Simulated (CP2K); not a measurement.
**A workflow on CS2 (carbon disulfide)**

Wanted: a series of 8 runs (MP2/ccGRB-D) of CS2. The setting varied is the cutoff. 

The calculation is run with CP2K 2026.2.

8 further runs of the same task are left out: 8 set aside as unsound or not needed.

### 1 The structure to begin with

The species is CS2 (3 atoms), meant as a singlet with charge 0. SMILES: `S=C=S`. The shape is that of a PBE0-D4/def2-TZVP optimisation.

Bond lengths: S1–C2 1.548 Å, C2–S3 1.548 Å. Angles: S1–C2–S3 180.0°.

### 2 The energy at MP2/ccGRB-D (core potential) (run 1)

job.inp reads:

```
&GLOBAL
    PROJECT_NAME job
    RUN_TYPE ENERGY
    PRINT_LEVEL MEDIUM
&END GLOBAL

&FORCE_EVAL
    METHOD QUICKSTEP
    &DFT
        BASIS_SET_FILE_NAME BASIS_ccGRB_UZH
        POTENTIAL_FILE_NAME POTENTIAL_UZH
        CHARGE 0
        MULTIPLICITY 1
        &QS
            METHOD GPW
            EPS_DEFAULT 1.0E-10
        &END QS
        &MGRID
            CUTOFF 350
            REL_CUTOFF 50
            NGRIDS 4
        &END MGRID
        &POISSON
            PERIODIC NONE
            POISSON_SOLVER WAVELET
        &END POISSON
        &SCF
            SCF_GUESS ATOMIC
            EPS_SCF 1.0E-06
            MAX_SCF 30
            &OT ON
                MINIMIZER DIIS
                PRECONDITIONER FULL_ALL
            &END OT
            &OUTER_SCF
                EPS_SCF 1.0E-06
                MAX_SCF 5
            &END OUTER_SCF
        &END SCF
        ! functional
        &XC
            &XC_FUNCTIONAL NONE
            &END XC_FUNCTIONAL
            &HF
                FRACTION 1
                &SCREENING
                    EPS_SCHWARZ 1.0E-09
                    SCREEN_ON_INITIAL_P F
                &END SCREENING
                &INTERACTION_POTENTIAL
                    POTENTIAL_TYPE COULOMB
                &END INTERACTION_POTENTIAL
                &MEMORY
                    MAX_MEMORY 1750
                &END MEMORY
            &END HF
            &WF_CORRELATION
                &MP2
                    METHOD DIRECT_CANONICAL
                &END MP2
                MEMORY 1500
            &END WF_CORRELATION
        &END XC
        ! extra output
        &PRINT
            &MOMENTS
                PERIODIC F
                REFERENCE COM
                MAX_MOMENT 1
            &END MOMENTS
            &MO_CUBES
                NLUMO 5
                NHOMO -1
                WRITE_CUBE F
            &END MO_CUBES
            &HIRSHFELD OFF
            &END HIRSHFELD
        &END PRINT
    &END DFT
    &SUBSYS
        &CELL
            ABC [angstrom] 9.7 9.7 9.7
            PERIODIC NONE
        &END CELL
        &COORD
            S      1.357000    -0.156000     0.729100
            C      0.000000     0.000000     0.000000
            S     -1.357000     0.156000    -0.729100
        &END COORD
        &TOPOLOGY
            &CENTER_COORDINATES
            &END CENTER_COORDINATES
        &END TOPOLOGY
        &KIND S
            BASIS_SET ccGRB-D-q6
            POTENTIAL GTH-PBE0-q6
        &END KIND
        &KIND C
            BASIS_SET ccGRB-D-q4
            POTENTIAL GTH-PBE0-q4
        &END KIND
    &END SUBSYS
&END FORCE_EVAL
```

Launch:

```console
$ OMP_NUM_THREADS=2 cp2k.psmp job.inp > job.out
```

Output:

```text
CP2K| version string:                                       CP2K version 2026.2
[...]
 GLOBAL| Method name                                                        CP2K
[...]
 GLOBAL| Run type                                                         ENERGY
[...]
 DFT| Spin restricted Kohn-Sham (RKS) calculation                            RKS
 DFT| Multiplicity                                                             1
[...]
 DFT| Charge                                                                   0
[...]
 QS| Method:                                                                 GPW
[...]
 QS| Density cutoff [a.u.]:                                                175.0
[...]
 QS| Relative density cutoff [a.u.]:                                        25.0
[...]
                             - Atoms:                                          3
[...]
                             - Spherical basis functions:                     39
[...]
 Number of electrons:                                                         16
[...]
     1 OT DIIS     0.15E+00    0.8     0.16143831       -24.4589387324 -2.45E+01
[...]
    17 OT DIIS     0.15E+00    0.3     0.00000072       -25.4783931688 -2.02E-10
  *** SCF run converged in    17 steps ***
[...]
  Overlap energy of the core charge distribution:               0.00000121487379
  Self energy of the core charge distribution:                -61.14729016716461
  Core Hamiltonian energy:                                     14.50946400640727
  Hartree energy:                                              26.65722887470008
  Exchange-correlation energy:                                  0.00000000000000
  Hartree-Fock Exchange energy:                                -5.49779709757125
  Total energy:                                               -25.47839316875471
[...]
                     Mulliken Population Analysis
 #  Atom  Element  Kind  Atomic population                           Net charge
       1     S        1          6.004677                             -0.004677
       2     C        2          3.990650                              0.009350
       3     S        1          6.004673                             -0.004673
 # Total charge                             16.000000                 -0.000000
[...]
  Dipole moment [Debye]
    X= -0.3090833E-04 Y=  0.4440573E-05 Z= -0.1101082E-04  Total=      0.0000331
[...]
 HOMO - LUMO gap [eV] :   11.723573
[...]
 ENERGY| Total FORCE_EVAL ( QS ) energy [hartree]            -25.863642706091955
[...]
```

Wall time 7.2 s (2 threads of Arm Neoverse V2, shared host); peak memory 0.77 GiB.

### 3 The distorted shape: a single-point energy at MP2/ccGRB-D (core potential) (run 2)

run.inp reads:

```
&GLOBAL
 PROJECT_NAME run
 RUN_TYPE ENERGY
 PRINT_LEVEL MEDIUM
&END

&FORCE_EVAL
 METHOD QUICKSTEP
 &DFT
  BASIS_SET_FILE_NAME BASIS_ccGRB_UZH
  POTENTIAL_FILE_NAME POTENTIAL_UZH
  &QS
   METHOD GPW
   EPS_DEFAULT 1.0E-10
  &END
  &MGRID
   CUTOFF 350
   REL_CUTOFF 50
   NGRIDS 4
  &END
  &POISSON
   PERIODIC NONE
   POISSON_SOLVER WAVELET
  &END
  &SCF
   SCF_GUESS ATOMIC
   EPS_SCF 1.0E-06
   MAX_SCF 30
   &OT
    MINIMIZER DIIS
    PRECONDITIONER FULL_ALL
   &END
   &OUTER_SCF
    EPS_SCF 1.0E-06
    MAX_SCF 5
   &END
  &END
  &XC
   &XC_FUNCTIONAL NONE
   &END
   &HF
    FRACTION 1
    &SCREENING
     EPS_SCHWARZ 1.0E-09
    &END
    &MEMORY
     MAX_MEMORY 1750
    &END
   &END
   &WF_CORRELATION
    &MP2
     METHOD DIRECT_CANONICAL
    &END
    MEMORY 1500
   &END
  &END
  &PRINT
   &MOMENTS
    PERIODIC F
    REFERENCE COM
    MAX_MOMENT 1
   &END
   &MO_CUBES
    NLUMO 5
    NHOMO -1
    WRITE_CUBE F
   &END
   &HIRSHFELD OFF
   &END
  &END
 &END
 &SUBSYS
  &CELL
   ABC 9.6 9.6 9.6
   PERIODIC NONE
  &END
  &COORD
   S      1.221291    -0.140399     0.656185
   C     -0.135709     0.015601    -0.072915
   S     -1.357000     0.156000    -0.729100
  &END
  &TOPOLOGY
   &CENTER_COORDINATES
   &END
  &END
  &KIND S
   BASIS_SET ccGRB-D-q6
   POTENTIAL GTH-PBE0-q6
  &END
  &KIND C
   BASIS_SET ccGRB-D-q4
   POTENTIAL GTH-PBE0-q4
  &END
 &END
&END
```

Launch:

```console
$ OMP_NUM_THREADS=2 cp2k.psmp run.inp > run.out
```

Output:

```text
CP2K| version string:                                       CP2K version 2026.2
[...]
 GLOBAL| Method name                                                        CP2K
[...]
 GLOBAL| Run type                                                         ENERGY
[...]
 DFT| Spin restricted Kohn-Sham (RKS) calculation                            RKS
 DFT| Multiplicity                                                             1
[...]
 DFT| Charge                                                                   0
[...]
 QS| Method:                                                                 GPW
[...]
 QS| Density cutoff [a.u.]:                                                175.0
[...]
 QS| Relative density cutoff [a.u.]:                                        25.0
[...]
                             - Atoms:                                          3
[...]
                             - Spherical basis functions:                     39
[...]
 Number of electrons:                                                         16
[...]
     1 OT DIIS     0.15E+00    0.8     0.16663115       -24.3442142994 -2.43E+01
[...]
    17 OT DIIS     0.15E+00    0.3     0.00000092       -25.4400708823 -3.80E-10
  *** SCF run converged in    17 steps ***
[...]
  Overlap energy of the core charge distribution:               0.00001226922375
  Self energy of the core charge distribution:                -61.14729016716461
  Core Hamiltonian energy:                                     14.92251940608620
  Hartree energy:                                              26.39009068249156
  Exchange-correlation energy:                                  0.00000000000000
  Hartree-Fock Exchange energy:                                -5.60540307290019
  Total energy:                                               -25.44007088226329
[...]
                     Mulliken Population Analysis
 #  Atom  Element  Kind  Atomic population                           Net charge
       1     S        1          6.083901                             -0.083901
       2     C        2          4.064357                             -0.064357
       3     S        1          5.851742                              0.148258
 # Total charge                             16.000000                  0.000000
[...]
  Dipole moment [Debye]
    X= -0.1327927E+01 Y=  0.1526570E+00 Z= -0.7134698E+00  Total=      1.5151680
[...]
 HOMO - LUMO gap [eV] :   12.042625
[...]
 ENERGY| Total FORCE_EVAL ( QS ) energy [hartree]            -25.815108204054898
[...]
```

Wall time 7.2 s (2 threads of Arm Neoverse V2, shared host); peak memory 0.77 GiB.

### 4 A single-point energy at MP2/ccGRB-D (core potential) (run 3)

calc.inp reads:

```
&global
  project calc
  run_type ENERGY
  print_level MEDIUM
&end

&force_eval
  method QUICKSTEP
  &dft
    basis_set_file_name BASIS_ccGRB_UZH
    potential_file_name POTENTIAL_UZH
    charge 0
    multiplicity 1
    &qs
      method GPW
      eps_default 1.0E-10
    &end
    &mgrid
      cutoff 450
      rel_cutoff 50
      ngrids 4
    &end
    &poisson
      periodic NONE
      poisson_solver WAVELET
    &end
    &scf
      scf_guess ATOMIC
      eps_scf 1.0E-06
      max_scf 30
      &ot ON
        minimizer DIIS
        preconditioner FULL_ALL
      &end
      &outer_scf
        eps_scf 1.0E-06
        max_scf 5
      &end
    &end
    &xc
      &xc_functional NONE
      &end
      &hf
        fraction 1
        &screening
          eps_schwarz 1.0E-09
          screen_on_initial_p F
        &end
        &interaction_potential
          potential_type COULOMB
        &end
        &memory
          max_memory 1750
        &end
      &end
      &wf_correlation
        &mp2
          method DIRECT_CANONICAL
        &end
        memory 1500
      &end
    &end
    &print
      &moments
        periodic F
        reference COM
        max_moment 1
      &end
      &mo_cubes
        nlumo 5
        nhomo -1
        write_cube F
      &end
      &hirshfeld OFF
      &end
    &end
  &end
  &subsys
    &cell
      abc [angstrom] 9.7 9.7 9.7
      periodic NONE
    &end
    &coord
      S      1.357000    -0.156000     0.729100
      C      0.000000     0.000000     0.000000
      S     -1.357000     0.156000    -0.729100
    &end
    &topology
      &center_coordinates
      &end
    &end
    &kind S
      basis_set ccGRB-D-q6
      potential GTH-PBE0-q6
    &end
    &kind C
      basis_set ccGRB-D-q4
      potential GTH-PBE0-q4
    &end
  &end
&end
```

Launch:

```console
$ OMP_NUM_THREADS=2 cp2k.psmp calc.inp > calc.out
```

Output:

```text
CP2K| version string:                                       CP2K version 2026.2
[...]
 GLOBAL| Method name                                                        CP2K
[...]
 GLOBAL| Run type                                                         ENERGY
[...]
 DFT| Spin restricted Kohn-Sham (RKS) calculation                            RKS
 DFT| Multiplicity                                                             1
[...]
 DFT| Charge                                                                   0
[...]
 QS| Method:                                                                 GPW
[...]
 QS| Density cutoff [a.u.]:                                                225.0
[...]
 QS| Relative density cutoff [a.u.]:                                        25.0
[...]
                             - Atoms:                                          3
[...]
                             - Spherical basis functions:                     39
[...]
 Number of electrons:                                                         16
[...]
     1 OT DIIS     0.15E+00    1.0     0.16143832       -24.4589387024 -2.45E+01
[...]
    17 OT DIIS     0.15E+00    0.5     0.00000072       -25.4783931684 -2.02E-10
  *** SCF run converged in    17 steps ***
[...]
  Overlap energy of the core charge distribution:               0.00000121487379
  Self energy of the core charge distribution:                -61.14729016716461
  Core Hamiltonian energy:                                     14.50946400626493
  Hartree energy:                                              26.65722887502201
  Exchange-correlation energy:                                  0.00000000000000
  Hartree-Fock Exchange energy:                                -5.49779709736353
  Total energy:                                               -25.47839316836742
[...]
                     Mulliken Population Analysis
 #  Atom  Element  Kind  Atomic population                           Net charge
       1     S        1          6.004677                             -0.004677
       2     C        2          3.990650                              0.009350
       3     S        1          6.004673                             -0.004673
 # Total charge                             16.000000                 -0.000000
[...]
  Dipole moment [Debye]
    X= -0.2980567E-04 Y=  0.4361046E-05 Z= -0.1062189E-04  Total=      0.0000319
[...]
 HOMO - LUMO gap [eV] :   11.723573
[...]
 ENERGY| Total FORCE_EVAL ( QS ) energy [hartree]            -25.863642705934470
[...]
```

It took 11 s on 2 threads of Arm Neoverse V2, shared host; peak memory 0.81 GiB.

Runs 4 to 7 aren't shown in full; the table further down has their settings and results.

### 5 The distorted shape: a single-point energy at MP2/ccGRB-D (core potential) (run 8)

calc.inp reads:

```
&FORCE_EVAL
  METHOD Quickstep
  &DFT
    BASIS_SET_FILE_NAME BASIS_ccGRB_UZH
    POTENTIAL_FILE_NAME POTENTIAL_UZH
    &QS
      METHOD GPW
      EPS_DEFAULT 1.0E-10
    &END
    &MGRID
      CUTOFF 800
      REL_CUTOFF 50
      NGRIDS 4
    &END
    &POISSON
      PERIODIC NONE
      POISSON_SOLVER WAVELET
    &END
    &SCF
      SCF_GUESS ATOMIC
      EPS_SCF 1.0E-06
      MAX_SCF 30
      &OT
        MINIMIZER DIIS
        PRECONDITIONER FULL_ALL
      &END
      &OUTER_SCF
        EPS_SCF 1.0E-06
        MAX_SCF 5
      &END
    &END
    &XC
      &XC_FUNCTIONAL NONE
      &END
      &HF
        FRACTION 1
        &SCREENING
          EPS_SCHWARZ 1.0E-09
        &END
        &MEMORY
          MAX_MEMORY 1750
        &END
      &END
      &WF_CORRELATION
        &MP2
          METHOD DIRECT_CANONICAL
        &END
        MEMORY 1500
      &END
    &END
    &PRINT
      &MOMENTS
        PERIODIC F
        REFERENCE COM
        MAX_MOMENT 1
      &END
      &MO_CUBES
        NLUMO 5
        NHOMO -1
        WRITE_CUBE F
      &END
      &HIRSHFELD OFF
      &END
    &END
  &END
  &SUBSYS
    &CELL
      ABC 9.6 9.6 9.6
      PERIODIC NONE
    &END
    &COORD
      S      1.221291    -0.140399     0.656185
      C     -0.135709     0.015601    -0.072915
      S     -1.357000     0.156000    -0.729100
    &END
    &TOPOLOGY
      &CENTER_COORDINATES
      &END
    &END
    &KIND S
      BASIS_SET ccGRB-D-q6
      POTENTIAL GTH-PBE0-q6
    &END
    &KIND C
      BASIS_SET ccGRB-D-q4
      POTENTIAL GTH-PBE0-q4
    &END
  &END
&END

&GLOBAL
  PROJECT_NAME calc
  RUN_TYPE ENERGY
  PRINT_LEVEL MEDIUM
&END
```

Launch:

```console
$ OMP_NUM_THREADS=2 cp2k.psmp calc.inp > calc.out
```

Output:

```text
CP2K| version string:                                       CP2K version 2026.2
[...]
 GLOBAL| Method name                                                        CP2K
[...]
 GLOBAL| Run type                                                         ENERGY
[...]
 DFT| Spin restricted Kohn-Sham (RKS) calculation                            RKS
 DFT| Multiplicity                                                             1
[...]
 DFT| Charge                                                                   0
[...]
 QS| Method:                                                                 GPW
[...]
 QS| Density cutoff [a.u.]:                                                400.0
[...]
 QS| Relative density cutoff [a.u.]:                                        25.0
[...]
                             - Atoms:                                          3
[...]
                             - Spherical basis functions:                     39
[...]
 Number of electrons:                                                         16
[...]
     1 OT DIIS     0.15E+00    2.5     0.16663120       -24.3442143343 -2.43E+01
[...]
    17 OT DIIS     0.15E+00    1.7     0.00000092       -25.4400709799 -3.80E-10
  *** SCF run converged in    17 steps ***
[...]
  Overlap energy of the core charge distribution:               0.00001226922375
  Self energy of the core charge distribution:                -61.14729016716461
  Core Hamiltonian energy:                                     14.92251997110281
  Hartree energy:                                              26.39009013781965
  Exchange-correlation energy:                                  0.00000000000000
  Hartree-Fock Exchange energy:                                -5.60540319091078
  Total energy:                                               -25.44007097992919
[...]
                     Mulliken Population Analysis
 #  Atom  Element  Kind  Atomic population                           Net charge
       1     S        1          6.083900                             -0.083900
       2     C        2          4.064357                             -0.064357
       3     S        1          5.851743                              0.148257
 # Total charge                             16.000000                  0.000000
[...]
  Dipole moment [Debye]
    X= -0.1327919E+01 Y=  0.1526565E+00 Z= -0.7134670E+00  Total=      1.5151593
[...]
 HOMO - LUMO gap [eV] :   12.042623
[...]
 ENERGY| Total FORCE_EVAL ( QS ) energy [hartree]            -25.815108326603465
[...]
```

Run time: 32 s. Hardware: 2 threads of Arm Neoverse V2, shared host; peak memory 1.8 GiB.

### 6 Overview of the runs

```
run  cutoff             cell       partner  energy (Eh)  dipole moment (D)  HOMO energy (eV)  LUMO energy (eV)  wall time
  1     350  (9.7, 9.7, 9.7)          base   -25.863643               0.00            -10.19              1.53      7.2 s
  2     350  (9.6, 9.6, 9.6)  C2–S3 1.39 Å   -25.815108               1.52            -10.02              2.02      7.2 s
  3     450  (9.7, 9.7, 9.7)          base   -25.863643               0.00            -10.19              1.53       11 s
  4     450  (9.6, 9.6, 9.6)  C2–S3 1.39 Å   -25.815108               1.52            -10.02              2.02       11 s
  5     600  (9.7, 9.7, 9.7)          base   -25.863643               0.00            -10.19              1.53       17 s
  6     600  (9.6, 9.6, 9.6)  C2–S3 1.39 Å   -25.815108               1.52            -10.02              2.02       17 s
  7     800  (9.7, 9.7, 9.7)          base   -25.863643               0.00            -10.19              1.53       32 s
  8     800  (9.6, 9.6, 9.6)  C2–S3 1.39 Å   -25.815108               1.52            -10.02              2.02       32 s
```

Convergence of the total energy of singlet CS2 with the cutoff, against the last point:

```
cutoff  from the last (mEh)  wall time
350 Ry               +0.000      7.2 s
450 Ry               +0.000       11 s
600 Ry               +0.000       17 s
800 Ry               +0.000       32 s
```

Convergence of the dipole moment (of the density that the program reports) of singlet CS2 with the cutoff, against the last point:

```
cutoff  from the last (D)  wall time
350 Ry            +0.0000      7.2 s
450 Ry            +0.0000       11 s
600 Ry            +0.0000       17 s
800 Ry            +0.0000       32 s
```

### 7 What came out

```
                                                                             quantity         value
                                                 distorted shape, run 8: total energy  -25.81511 Eh
      distorted shape, run 8: dipole moment (of the density that the program reports)        1.52 D
                          distorted shape, run 8: HOMO energy (Hartree–Fock orbitals)     -10.02 eV
                          distorted shape, run 8: LUMO energy (Hartree–Fock orbitals)       2.02 eV
                        distorted shape, run 8: HOMO–LUMO gap (Hartree–Fock orbitals)      12.04 eV
                                           distorted shape, run 8: correlation energy    -375.0 mEh
energy change with the C2–S3 bond shortened from 1.548 to 1.394 Å (run 1, cutoff 350)      1.321 eV
energy change with the C2–S3 bond shortened from 1.548 to 1.394 Å (run 3, cutoff 450)      1.321 eV
energy change with the C2–S3 bond shortened from 1.548 to 1.394 Å (run 5, cutoff 600)      1.321 eV
energy change with the C2–S3 bond shortened from 1.548 to 1.394 Å (run 7, cutoff 800)      1.321 eV
```

What this shows: With the C2–S3 bond shortened from 1.548 to 1.394 Å the energy rises by 1.32 eV (127 kJ/mol). The first shape isn't relaxed at this level, so the change isn't measured from a minimum. With the C2–S3 bond shortened from 1.548 to 1.394 Å the energy rises by 1.32 eV (30 kcal/mol). All runs together took 2.2 min, the longest 32 s.
